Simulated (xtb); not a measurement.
# CH4NSi (SMILES C=N[SiH2]) at GFN1-xTB (GBSA ch2cl2, reference state reference)

We compute a structure relaxation of CH4NSi. 

The calculation is run with xtb 6.7.1.

1 further run of the same task is left out (set aside as unsound or not needed).

## 1. The structure to begin with

CH4NSi: 7 atoms, total charge 0, spin state doublet. As SMILES, `C=N[SiH2]`. The shape is that of a GFN2-xTB optimisation. The run starts from this shape.

Bond lengths: C1–N2 1.298 Å, N2–Si3 1.642 Å, C1–H4 1.080 Å, C1–H5 1.083 Å, Si3–H6 1.458 Å, Si3–H7 1.446 Å. Angles: C1–N2–Si3 141.5°, N2–C1–H4 117.7°, N2–C1–H5 124.7°, N2–Si3–H6 133.0°, N2–Si3–H7 110.5°, H4–C1–H5 117.6°, H6–Si3–H7 116.5°.

## 2. A structure relaxation at GFN1-xTB (GBSA ch2cl2, reference state reference)

The input, xcontrol:

```
$chrg 0
$spin 1
$end
```

The input, geo.gen:

```
7 C
 C N Si H
   1  1     -1.24371000     -0.21088000     -0.66926000
   2  2     -0.01644000     -0.43219000     -0.30817000
   3  3      1.17868000      0.19046000      0.63013000
   4  4     -1.69761000     -0.90875000     -1.35698000
   5  4     -1.84499000      0.62454000     -0.33155000
   6  4      1.25806000      1.36760000      1.48669000
   7  4      2.36600000     -0.63077000      0.54913000
```

Launch:

```
xtb geo.gen -I xcontrol --gfn 1 --opt vtight --dipole --gbsa ch2cl2 reference -P 1 > xtb.out
```

The program printed:

```text
* xtb version 6.7.1
[...]
      * Solvation model:               GBSA
        Solvent                        ch2cl2
[...]
        Solvent mass                       8.4930E+01 g/mol
[...]
          :  # basis functions                  26          :
[...]
          :  # electrons                        17          :
[...]
          :  Hamiltonian                  GFN1-xTB          :
[...]
          :  net charge                          0          :
          :  unpaired electrons                  1          :
[...]
   *** convergence criteria satisfied after 11 iterations ***
[...]
   *** GEOMETRY OPTIMIZATION CONVERGED AFTER 42 ITERATIONS ***
[...]
   *** convergence criteria satisfied after 3 iterations ***
[...]
         ::                     SUMMARY                     ::
         :::::::::::::::::::::::::::::::::::::::::::::::::::::
         :: total energy              -9.241046792000 Eh    ::
         :: total w/o Gsasa/hb        -9.238371445003 Eh    ::
         :: gradient norm              0.000039316079 Eh/a0 ::
         :: HOMO-LUMO gap              1.545916631994 eV    ::
         ::.................................................::
         :: SCC energy                -9.355254268943 Eh    ::
         :: -> electrostatic           0.018761328323 Eh    ::
         :: -> Gsolv                  -0.006803906719 Eh    ::
         ::    -> Gelec               -0.004128559722 Eh    ::
         ::    -> Gsasa               -0.005374555381 Eh    ::
         ::    -> Ghb                  0.000000000000 Eh    ::
         ::    -> Gshift               0.002699208385 Eh    ::
         :: repulsion energy           0.115983659685 Eh    ::
         :: dispersion energy         -0.001776182741 Eh    ::
         :: halogen bond corr.         0.000000000000 Eh    ::
[...]
         9        1.0000           -0.3198252              -8.7029 (HOMO)
        10                         -0.2630138              -7.1570 (LUMO)
[...]
     #   Z sym  total        # sym  WBO       # sym  WBO       # sym  WBO
 ---------------------------------------------------------------------------
     1   6 C    3.720 --     2 N    1.398     5 H    0.981     4 H    0.981
                             3 Si   0.344
     2   7 N    3.365 --     3 Si   1.910     1 C    1.398
     3  14 Si   4.127 --     2 N    1.910     7 H    0.926     6 H    0.926
                             1 C    0.344
     4   1 H    1.009 --     1 C    0.981
     5   1 H    1.009 --     1 C    0.981
     6   1 H    0.999 --     3 Si   0.926
     7   1 H    0.999 --     3 Si   0.926
 ---------------------------------------------------------------------------
[...]
          | TOTAL ENERGY               -9.241046792000 Eh   |
          | GRADIENT NORM               0.000039316079 Eh/α |
          | HOMO-LUMO GAP               1.545916631994 eV   |
           -------------------------------------------------
[...]
```

Standard error:

```text
normal termination of xtb
```

It took 0.22 s on 1 thread of Intel Xeon Platinum 8488C (Sapphire Rapids), shared host.

The path in brief:

```csv
step,energy from the first frame kept (eV)
0,0.0000
2,-0.1307
4,-0.1787
6,-0.2195
8,-0.2264
10,-0.2268
12,-0.2269
14,-0.2269
16,-0.2269
18,-0.2269
20,-0.2270
22,-0.2273
24,-0.2278
26,0.6386
28,-0.2014
30,-0.2204
32,-0.2283
34,-0.2293
36,-0.2295
38,-0.2298
40,-0.2299
41,-0.2299
```

After the run. Bond lengths: C1–N2 1.326 Å, N2–Si3 1.613 Å, C1–H4 1.084 Å, C1–H5 1.084 Å, Si3–H6 1.438 Å, Si3–H7 1.438 Å. Angles: C1–N2–Si3 173.9°, N2–C1–H4 121.1°, N2–C1–H5 121.2°, N2–Si3–H6 119.1°, N2–Si3–H7 118.8°, H4–C1–H5 117.7°, H6–Si3–H7 116.5°.

## 3. Summary of results

Level: GFN1-xTB (GBSA ch2cl2, reference state reference).

| quantity | value |
| --- | --- |
| total energy at the end | -9.24105 Eh |
| dipole moment | 2.46 D |
| HOMO energy (partly filled) | -8.70 eV |
| LUMO energy | -7.16 eV |
| dispersion energy | -4.66 kJ/mol |
| solvent term in the energy | -17.9 kJ/mol |

**Reading.** At the final geometry: Bond lengths: C1–N2 1.326 Å, N2–Si3 1.613 Å, C1–H4 1.084 Å, C1–H5 1.084 Å, Si3–H6 1.438 Å, Si3–H7 1.438 Å. Angles: C1–N2–Si3 173.9°, N2–C1–H4 121.1°, N2–C1–H5 121.2°, N2–Si3–H6 119.1°, N2–Si3–H7 118.8°, H4–C1–H5 117.7°, H6–Si3–H7 116.5°. The optimisation took 42 steps and changed the energy by -0.230 eV. Mulliken charges run from -0.38 on N2 to +0.32 on Si3.
